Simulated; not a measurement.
The input, for the program:

```yaml
crystal:
  periodic: [false, false, false]
  atoms:
    - {symbol: Br, position_ang: [-2.143520, 0.251057, 0.000000]}
    - {symbol: H, position_ang: [-0.206520, 0.251057, 0.000000]}
    - {symbol: N, position_ang: [1.040480, 0.251057, 0.000000]}
    - {symbol: H, position_ang: [1.309561, -0.753170, 0.000000]}
basis:
  gaussian: {orbitals: cc-pVDZ}
magnetization: {spin_polarized: true, initial_magnetization: 2}
correlation: {method: ccsdt_q, electrons: outside_noble_gas}
```

```sh
$ dft run in.yaml --threads 1 --pin off --events-out ev --progress --plain --max-ram 2393MiB
```

Roughly how long does this take on 1 thread of Arm Neoverse V1, shared host, and how much host memory?

69 s wall and 0.49 GiB.

```
941 factors; integrals over basis functions are off by at most 2.2e-7 eV
mean field evaluation 1: about -71507.6304 eV, gradient 1.0e1 eV
mean field evaluation 2: about -71507.6482 eV, gradient 1.0e1 eV
mean field evaluation 4: about -71508.7152 eV, gradient 2.0e0 eV
mean field evaluation 8: about -71508.8427 eV, gradient 4.3e-1 eV
mean field evaluation 16: about -71508.8573 eV, gradient 1.0e-6 eV
mean field evaluation 32: about -71507.3280 eV, gradient 1.0e1 eV
mean field evaluation 64: about -71506.2604 eV, gradient 9.5e-2 eV
mean field evaluation 96: about -71508.4918 eV, gradient 5.5e0 eV
mean field evaluation 128: about -71506.2822 eV, gradient 6.1e-1 eV
mean field evaluation 160: about -71507.3280 eV, gradient 1.0e1 eV
...
cycle  18  -7.85630872 eV  change    3.4e-5 eV  update   8.1e-5
cycle  19  -7.85629588 eV  change    1.3e-5 eV  update   5.8e-5
cycle  20  -7.85629355 eV  change    2.3e-6 eV  update   2.9e-5
cycle  21  -7.85628634 eV  change    7.2e-6 eV  update   1.8e-5
cycle  22  -7.85627866 eV  change    7.7e-6 eV  update   9.9e-6
cycle  23  -7.85627551 eV  change    3.1e-6 eV  update   5.9e-6
cycle  24  -7.85627534 eV  change    1.8e-7 eV  update   4.1e-6
cycle  25  -7.85627659 eV  change   -1.3e-6 eV  update   3.1e-6
cycle  26  -7.85627792 eV  change   -1.3e-6 eV  update   2.3e-6
cycle  27  -7.85627858 eV  change   -6.6e-7 eV  update   1.5e-6
perturbative correction -0.01502544 eV, -0.0005521749 hartree
Total energy: -71516.72862927 eV, -2628.1913013459 hartree
```
